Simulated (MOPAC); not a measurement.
# C2H3F3O (2,2,2-trifluoroethanol) at PM6, part 2 of 2

MOPAC 23.2.5.

## (3) The doublet cation: a single-point energy at PM6

run.mop

```
DISP UHF DOUBLET CHARGE=1 1SCF PM6 AUX(PRECISION=9) THREADS=1
job C2H3F3O

O      0.185146 1    -1.550730 1    -0.482315 1
C      0.210544 1    -0.525557 1     0.494095 1
C     -0.316484 1     0.794640 1    -0.104293 1
F     -1.500445 1     0.704821 1    -0.720158 1
F      0.492690 1     1.345349 1    -1.024819 1
F     -0.485480 1     1.770605 1     0.803022 1
H      0.880285 1    -1.404347 1    -1.167672 1
H     -0.475740 1    -0.906871 1     1.285433 1
H      1.226169 1    -0.397153 1     0.918294 1
```

Run with:

```
$ mopac run.mop
```

run.out:

```text
MOPAC v23.2.5
PM6 CALCULATION RESULTS

 *  PM6        - The PM6 Hamiltonian to be used
 *  DOUBLET    - SPIN STATE DEFINED AS A DOUBLET
 *  UHF        - UNRESTRICTED HARTREE-FOCK CALCULATION
 *
 *
 *
 *                 CHARGE ON SYSTEM = +1
 *
 *
 *
 *  1SCF       - DO 1 SCF AND THEN STOP
 *  THREADS=1  - MULTI-THREADING NOT USED
 *  AUX        - OUTPUT AUXILIARY INFORMATION
 *  DISP       - PRINT DISPERSION AND HYDROGEN BOND ENERGIES
DISP UHF DOUBLET CHARGE=1 1SCF PM6 AUX(PRECISION=9) THREADS=1
 job C2H3F3O

   ATOM   CHEMICAL          X               Y               Z
  NUMBER   SYMBOL      (ANGSTROMS)     (ANGSTROMS)     (ANGSTROMS)

     1       O          0.18514600  *  -1.55073000  *  -0.48231500  *
     2       C          0.21054400  *  -0.52555700  *   0.49409500  *
     3       C         -0.31648400  *   0.79464000  *  -0.10429300  *
     4       F         -1.50044500  *   0.70482100  *  -0.72015800  *
     5       F          0.49269000  *   1.34534900  *  -1.02481900  *
     6       F         -0.48548000  *   1.77060500  *   0.80302200  *
     7       H          0.88028500  *  -1.40434700  *  -1.16767200  *
     8       H         -0.47574000  *  -0.90687100  *   1.28543300  *
     9       H          1.22616900  *  -0.39715300  *   0.91829400  *

          CARTESIAN COORDINATES

    NO.       ATOM           X           Y           Z

     1         O          0.1851     -1.5507     -0.4823
     2         C          0.2105     -0.5256      0.4941
     3         C         -0.3165      0.7946     -0.1043
     4         F         -1.5004      0.7048     -0.7202
     5         F          0.4927      1.3453     -1.0248
     6         F         -0.4855      1.7706      0.8030
     7         H          0.8803     -1.4043     -1.1677
     8         H         -0.4757     -0.9069      1.2854
     9         H          1.2262     -0.3972      0.9183

           Empirical Formula: C2 H3 O F3  =     9 atoms

      MOLECULAR POINT GROUP   :   C1

 DOUBLET STATE CALCULATION

          UHF CALCULATION, NO. OF ALPHA ELECTRONS =   19
                           NO. OF BETA  ELECTRONS =   18

 -------------------------------------------------------------------------------
 DISP UHF DOUBLET CHARGE=1 1SCF PM6 AUX(PRECISION=9) THREADS=1
 job C2H3F3O

     1SCF WAS SPECIFIED, SO BFGS WAS NOT USED
     SCF FIELD WAS ACHIEVED

                              PM6 CALCULATION

          FINAL HEAT OF FORMATION =         43.74239 KCAL/MOL =     183.01814 KJ/MOL

          TOTAL ENERGY            =     -45671.10076 KCAL/MOL = ELECTRONIC ENERGY + CORE-CORE REPULSION
          ENERGY OF ATOMS         =      45714.84315 KCAL/MOL
                              SUM =         43.74239 KCAL/MOL
          DISPERSION ENERGY       =          0.00000 KCAL/MOL
                              SUM =         43.74239 KCAL/MOL = FINAL HEAT OF FORMATION

          TOTAL ENERGY            =      -1980.48637 EV
          ELECTRONIC ENERGY       =      -5633.67455 EV
          CORE-CORE REPULSION     =       3653.18817 EV
          COSMO AREA              =        109.45 SQUARE ANGSTROMS
          COSMO VOLUME            =         95.10 CUBIC ANGSTROMS

          IONIZATION POTENTIAL    =         19.486863 EV
          ALPHA SOMO LUMO (EV)    =        -19.487 -6.729
          BETA  SOMO LUMO (EV)    =        -19.712-10.486
          NO. OF ALPHA ELECTRONS  =         19
          NO. OF BETA  ELECTRONS  =         18
          MOLECULAR WEIGHT        =        100.0403         POINT GROUP:  C1

          MOLECULAR DIMENSIONS (Angstroms)

            Atom       Atom       Distance
            H     7    F     6     3.97860
            H     8    F     5     3.35334
            H     9    F     4     3.05849

          SCF CALCULATIONS        =          1

          WALL-CLOCK TIME         =      0.012 SECONDS
          COMPUTATION TIME        =      0.014 SECONDS

   ATOM   CHEMICAL          X               Y               Z
  NUMBER   SYMBOL      (ANGSTROMS)     (ANGSTROMS)     (ANGSTROMS)

     1       O          0.18514600  *  -1.55073000  *  -0.48231500  *
     2       C          0.21054400  *  -0.52555700  *   0.49409500  *
     3       C         -0.31648400  *   0.79464000  *  -0.10429300  *
     4       F         -1.50044500  *   0.70482100  *  -0.72015800  *
     5       F          0.49269000  *   1.34534900  *  -1.02481900  *
     6       F         -0.48548000  *   1.77060500  *   0.80302200  *
     7       H          0.88028500  *  -1.40434700  *  -1.16767200  *
     8       H         -0.47574000  *  -0.90687100  *   1.28543300  *
     9       H          1.22616900  *  -0.39715300  *   0.91829400  *

                             CARTESIAN COORDINATES

   1    O        0.185146000    -1.550730000    -0.482315000
   2    C        0.210544000    -0.525557000     0.494095000
   3    C       -0.316484000     0.794640000    -0.104293000
   4    F       -1.500445000     0.704821000    -0.720158000
   5    F        0.492690000     1.345349000    -1.024819000
   6    F       -0.485480000     1.770605000     0.803022000
   7    H        0.880285000    -1.404347000    -1.167672000
   8    H       -0.475740000    -0.906871000     1.285433000
   9    H        1.226169000    -0.397153000     0.918294000

           Empirical Formula: C2 H3 O F3  =     9 atoms

      MOLECULAR POINT GROUP   :   C1

          ALPHA EIGENVALUES
 -48.15276 -47.95717 -47.90662 -42.67516 -33.83424 -29.43703 -26.89890 -25.50116
 -24.96506 -24.26682 -23.52156 -22.86842 -22.03800 -21.86457 -21.71058 -20.89801
 -20.49907 -20.23282 -19.48686  -6.72876  -4.86129  -3.39826  -3.19845  -3.03532
  -2.78818  -2.11246  -1.64746

           BETA EIGENVALUES
 -48.12760 -47.93008 -47.88222 -38.97680 -33.25805 -29.07579 -26.13534 -24.71796
 -24.64242 -23.84457 -22.71978 -22.01824 -21.84004 -21.72945 -20.91519 -20.48327
 -20.39170 -19.71180 -10.48567  -5.80951  -4.72553  -3.16846  -3.02077  -2.88723
  -2.76598  -1.99078  -1.61832

              NET ATOMIC CHARGES AND DIPOLE CONTRIBUTIONS

  ATOM NO.   TYPE          CHARGE      No. of ELECS.   s-Pop       p-Pop
    1          O           0.266428        5.7336     1.86391     3.86966
    2          C          -0.309249        4.3092     1.15791     3.15134
    3          C           0.417482        3.5825     1.16417     2.41835
    4          F          -0.082115        7.0821     1.97303     5.10909
    5          F          -0.102575        7.1026     1.97333     5.12925
    6          F          -0.053831        7.0538     1.97420     5.07963
    7          H           0.319724        0.6803     0.68028
    8          H           0.268059        0.7319     0.73194
    9          H           0.276078        0.7239     0.72392
 DIPOLE           X         Y         Z       TOTAL
 POINT-CHG.     3.331    -7.178     1.055     7.984
 HYBRID         0.281    -0.218    -0.354     0.502
 SUM            3.612    -7.396     0.701     8.261

          ATOMIC ORBITAL ELECTRON POPULATIONS

     Atom    s        px        py        pz
    1  O   1.86391   1.31160   1.30968   1.24838
    2  C   1.15791   1.22481   0.94722   0.97931
    3  C   1.16417   0.80616   0.79477   0.81742
    4  F   1.97303   1.34446   1.96748   1.79715
    5  F   1.97333   1.70203   1.82489   1.60233
    6  F   1.97420   1.95671   1.50245   1.62047
    7  H   0.68028
    8  H   0.73194
    9  H   0.72392

                    (SZ)    =    0.500000
                    (S**2)  =    0.767277

          ATOMIC ORBITAL SPIN POPULATIONS

    Atom   Total    s     px     py     pz
         Atomic
    1  O  0.9782  0.020  0.392  0.276  0.290
    2  C -0.0748 -0.013  0.014 -0.041 -0.035
    3  C  0.0810  0.013  0.009  0.048  0.010
    4  F  0.0118  0.000  0.003  0.006  0.003
    5  F  0.0081  0.000 -0.001  0.007  0.002
    6  F  0.0108  0.000  0.001  0.012 -0.002
    7  H -0.0708 -0.071
    8  H  0.0042  0.004
    9  H  0.0515  0.051

 *                    *
 * JOB ENDED NORMALLY *
 *                    *

 TOTAL JOB TIME:             0.02 SECONDS

 == MOPAC DONE ==
```

Wall time 0.06 s (1 thread of Intel Xeon Platinum 8259CL at 2.50GHz (Skylake/Cascade Lake), shared host).

## (4) Outcome

The summary covers parts 1 to 2.

At PM6:

```
                                          quantity            value
                     run 2, PM6: heat of formation  -210.1 kcal/mol
            run 2, PM6: lowest harmonic wavenumber          47 cm⁻¹
           run 2, PM6: highest harmonic wavenumber        2708 cm⁻¹
                     run 2, PM6: zero-point energy     135.0 kJ/mol
                      doublet cation: total energy     -72.78153 Eh
        doublet cation: HOMO energy (over α and β)        -19.49 eV
                 doublet cation: heat of formation    43.7 kcal/mol
                              doublet cation: ⟨S²⟩            0.767
vertical ionisation energy (to the doublet cation)        11.009 eV
```

**Reading.** The vertical ionisation energy comes to 11.01 eV (254 kcal/mol). All 21 modes (run 2, PM6) are real, so the shape is a minimum at this level.
